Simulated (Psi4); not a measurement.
# PBE/aug-cc-pVDZ (Cholesky decomposition, cholesky tolerance 0.001, sweep point 6) run of [NH2]− (SMILES [NH2-])

What is the vertical ionisation energy of [NH2]− at PBE/aug-cc-pVDZ (Cholesky decomposition, cholesky tolerance 0.001, sweep point 6)? The job is set up through a Python script.

The results are computed with Psi4 1.11.

## 1. The molecule

[NH2]− has 3 atoms, charge -1, and is taken as a singlet. As SMILES, `[NH2-]`. Geometry: relaxed at PBE0-D4/def2-TZVPD.

Bond lengths: N1–H2 1.027 Å, N1–H3 1.027 Å. Angles: H2–N1–H3 101.8°.

## 2. The energy at PBE/aug-cc-pVDZ (Cholesky decomposition, cholesky tolerance 0.001, sweep point 6)

Input file h2n.py:

```python
import psi4

psi4.set_memory('1600 MB')
psi4.set_num_threads(1)
psi4.core.set_output_file('output.dat', False)

mol = psi4.geometry("""
-1 1
N      0.64666428    -0.38361440     0.31879680
H      0.23716063     1.51404857     0.29479728
H     -0.88382491    -1.13043417    -0.61359407
units au
symmetry c1
""")

psi4.set_options(dict(basis='aug-cc-pVDZ', puream=True, scf_type='cd', dft_radial_points=99, dft_spherical_points=590, cholesky_tolerance=0.001))

result = psi4.energy("pbe")
print(f'total energy {result:.8f} hartree = {result * 27.211386:.5f} eV')
```

Run with:

```sh
python h2n.py
```

output.dat:

```text
[...]
  Running in c1 symmetry.
[...]
  Nuclear repulsion =    7.542852420928845
[...]
  Multiplicity = 1
[...]
  Nalpha       = 5
  Nbeta        = 5
[...]
    Number of basis functions: 41
[...]
   @RKS iter   1:   -55.26575299830169    1.34902e-01   2.60671e-02 ADIIS/DIIS
[...]
   @RKS iter   8:   -55.84626495486278   -3.14128e-07   4.83358e-07 DIIS
[...]
    Orbital Energies [Eh]
    ---------------------
    Doubly Occupied:
       1A    -13.679787     2A     -0.430400     3A     -0.103300
       4A      0.031186     5A      0.099052
[...]
  @RKS Final Energy:   -55.84626495486278
   => Energetics <=
    Nuclear Repulsion Energy =              7.5428524209288454
    One-Electron Energy =                 -93.1044876228193061
    Two-Electron Energy =                  37.4189956474314869
    DFT Exchange-Correlation Energy =      -7.7036254004038094
    Empirical Dispersion Energy =           0.0000000000000000
    VV10 Nonlocal Energy =                  0.0000000000000000
    Total Energy =                        -55.8462649548627752
[...]
 Multipole Moments:
 ------------------------------------------------------------------------------------
     Multipole            Electronic (a.u.)      Nuclear  (a.u.)        Total (a.u.)
 ------------------------------------------------------------------------------------
 L = 1.  Multiply by 2.5417464519 to convert [e a0] to [Debye]
 Dipole X            :          0.4793946           -0.9370214           -0.4576269
 Dipole Y            :         -0.2565665            0.5013879            0.2448214
 Dipole Z            :          0.0000000           -0.0000000            0.0000000
 Magnitude           :                                                    0.5189989
[...]
```

Standard output:

```text
total energy -55.84626495 hartree = -1519.65427 eV
```

Wall time 4.2 s (1 thread of Intel Xeon Platinum 8488C (Sapphire Rapids), shared host); peak memory 0.46 GiB.

## 3. Doublet neutral NH2

Input file calc.py:

```python
import psi4

psi4.set_memory(1600000000)
psi4.set_num_threads(1)
psi4.core.set_output_file('psi4.out', False)

geom = psi4.geometry("""
0 2
N      0.64666428    -0.38361440     0.31879680
H      0.23716063     1.51404857     0.29479728
H     -0.88382491    -1.13043417    -0.61359407
units au
symmetry c1
""")

psi4.set_options({
    'basis': 'aug-cc-pVDZ',
    'reference': 'uks',
    'puream': True,
    'scf_type': 'cd',
    'dft_radial_points': 99,
    'dft_spherical_points': 590,
    'cholesky_tolerance': 0.001,
    'maxiter': 150,
})

e_tot = psi4.energy('pbe', molecule=geom)
print('E =', round(e_tot, 9))
```

Run with:

```sh
python calc.py
```

psi4.out:

```text
[...]
  Running in c1 symmetry.
[...]
  Nuclear repulsion =    7.542852420928845
[...]
  Multiplicity = 2
[...]
  Nalpha       = 5
  Nbeta        = 4
[...]
    Number of basis functions: 41
[...]
   @UKS iter   1:   -55.65940451427834   -2.58750e-01   1.38704e-02 DIIS/ADIIS
[...]
   @UKS iter   7:   -55.81672081546590   -6.41040e-08   7.89832e-07 DIIS
[...]
   @S^2 Observed:                7.527023896E-01
[...]
    Orbital Energies [Eh]
    ---------------------
    Alpha Occupied:
       1A    -14.038040     2A     -0.784602     3A     -0.425851
       4A     -0.288764     5A     -0.274940
    Alpha Virtual:
       6A     -0.027908     7A      0.020153     8A      0.075600
       9A      0.080000    10A      0.106679    11A      0.132518
      12A      0.138332    13A      0.181320    14A      0.241217
      15A      0.241274    16A      0.271265    17A      0.406808
      18A      0.445528    19A      0.480449    20A      0.496523
      21A      0.544694    22A      0.601280    23A      0.669425
      24A      0.670336    25A      0.831870    26A      0.905922
[...]
  @UKS Final Energy:   -55.81672081546590
   => Energetics <=
    Nuclear Repulsion Energy =              7.5428524209288454
    One-Electron Energy =                 -90.0967179135672325
    Two-Electron Energy =                  34.2435122634180189
    DFT Exchange-Correlation Energy =      -7.5063675862455348
    Empirical Dispersion Energy =           0.0000000000000000
    VV10 Nonlocal Energy =                  0.0000000000000000
    Total Energy =                        -55.8167208154658994
[...]
 Multipole Moments:
 ------------------------------------------------------------------------------------
     Multipole            Electronic (a.u.)      Nuclear  (a.u.)        Total (a.u.)
 ------------------------------------------------------------------------------------
 L = 1.  Multiply by 2.5417464519 to convert [e a0] to [Debye]
 Dipole X            :          0.3325910           -0.9370214           -0.6044305
 Dipole Y            :         -0.1778980            0.5013879            0.3234899
 Dipole Z            :         -0.0000000           -0.0000000           -0.0000000
 Magnitude           :                                                    0.6855523
[...]
```

Standard output:

```text
E = -55.816720815
```

Run time: 4.8 s. Hardware: 1 thread of Intel Xeon Platinum 8488C (Sapphire Rapids), shared host; peak memory 0.46 GiB.

## 4. Results

Level: PBE/aug-cc-pVDZ (Cholesky decomposition, cholesky tolerance 0.001, sweep point 6).

```
                                                             quantity         value
                                         singlet [NH2]−: total energy  -55.84626 Eh
                                          singlet [NH2]−: HOMO energy       2.70 eV
                                          singlet [NH2]−: LUMO energy       3.62 eV
singlet [NH2]−: HOMO–LUMO gap (to an unbound level, set by the basis)       0.92 eV
                                    doublet neutral NH2: total energy  -55.81672 Eh
                                   doublet neutral NH2: dipole moment        1.74 D
              doublet neutral NH2: HOMO energy (highest over α and β)      -7.27 eV
               doublet neutral NH2: LUMO energy (lowest over α and β)      -4.56 eV
                                            doublet neutral NH2: ⟨S²⟩         0.753
                  vertical detachment energy (to the doublet neutral)      0.804 eV
```

In words: Removing an electron at fixed nuclei costs 0.80 eV (18.5 kcal/mol). −ε(HOMO) before ionisation, -2.70 eV, is 3.50 eV below this ionisation energy. The HOMO (singlet [NH2]−) lies at positive energy, 2.70 eV, as semi-local functionals often give for anions; only total energies tell whether the electron is bound.
